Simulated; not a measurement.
Input:

Input:
```yaml
crystal:
  periodic: [false, false, false]
  atoms:
    - {symbol: C, position_ang: [-0.00210137, 1.08174360, 0.12090538]}
    - {symbol: C, position_ang: [0.00074144, -1.08083876, 0.12875855]}
    - {symbol: C, position_ang: [-1.08060230, -0.00189518, -0.13071652]}
    - {symbol: C, position_ang: [1.08196223, 0.00099034, -0.11894741]}
    - {symbol: H, position_ang: [0.00026723, 1.95675874, -0.52885732]}
    - {symbol: H, position_ang: [-0.00819803, 1.41962592, 1.15832029]}
    - {symbol: H, position_ang: [0.00541670, -1.96054058, -0.51463211]}
    - {symbol: H, position_ang: [-0.00447679, -1.41119264, 1.16860008]}
    - {symbol: H, position_ang: [-1.96147548, -0.00072250, 0.51108544]}
    - {symbol: H, position_ang: [-1.40906020, -0.00610522, -1.17116306]}
    - {symbol: H, position_ang: [1.95579155, 0.00450434, 0.53240399]}
    - {symbol: H, position_ang: [1.42173502, -0.00232806, -1.15575731]}
basis:
  gaussian:
    orbitals: aug-cc-pVDZ
total_charge: 1
magnetization: {spin_polarized: true, initial_magnetization: 1}
correlation: {method: ccsd_t, electrons: outside_noble_gas}
```

Task: What final total energy does it print?

Result: -156.37238 Eh (CCSD(T)/aug-cc-pVDZ). The basis has 164 functions. This is the cyclobutane radical cation at the fixed geometry given. Its unrestricted Hartree–Fock reference (⟨S²⟩ = 0.767) is a saddle point with respect to orbital rotations. A stable solution lies slightly lower at the Hartree–Fock level, but the saddle gave the lowest CCSD energy of the solutions compared and was the one used.
